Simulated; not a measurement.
Input for the program: R-B3LYP/def2-TZVPPD on CH2O (SMILES C=O) with ghost functions, monomers drawn apart or pushed together. Files ending in .json are basis or fitting sets from the Basis Set Exchange.

Input:
```yaml
crystal:
  periodic: [false, false, false]
  atoms:
    - {symbol: C, position_ang: [0.04794975, -0.82724391, 3.33048173]}
    - {symbol: O, position_ang: [0.76031449, -0.53323561, 2.39183926]}
    - {symbol: H, position_ang: [-1.02054418, -0.57596704, 3.32417516]}
    - {symbol: H, position_ang: [0.47638130, -1.34940261, 4.19379466]}
basis:
  gaussian:
    orbitals: def2-TZVPPD.json
    ghost_atoms:
      - {symbol: Al, position_ang: [0.15416424, 0.33256906, 0.90957960]}
      - {symbol: H, position_ang: [1.05861000, 1.63455962, 1.00343385]}
      - {symbol: H, position_ang: [-1.37151095, 0.45401939, 1.38497158]}
      - {symbol: H, position_ang: [0.49958353, -0.77486270, -0.17499274]}
hamiltonian:
  xc: {name: B3LYP}
scf: {lower_state_search: off}
```

The head of its log:

```
WARN dft: RAYON_NUM_THREADS=1 ignored (pool sized by the plan → 1); use --threads N
Functional definition: B3LYP
these checks for a lower state are left out or cut short: stability, starts, cluster_reference, orbital_swaps, neighbouring_geometries, increment
integrals: 0.10 GiB planned
929 factors; their error is unknown
mean field: 0.95 GiB planned
mean field evaluation 1: about -3113.8469 eV, gradient 4.3e1 eV
mean field evaluation 2: about -3104.9550 eV, gradient 8.1e1 eV
```

### Question
Predict the final total energy.

### Answer
-114.5554 hartree.
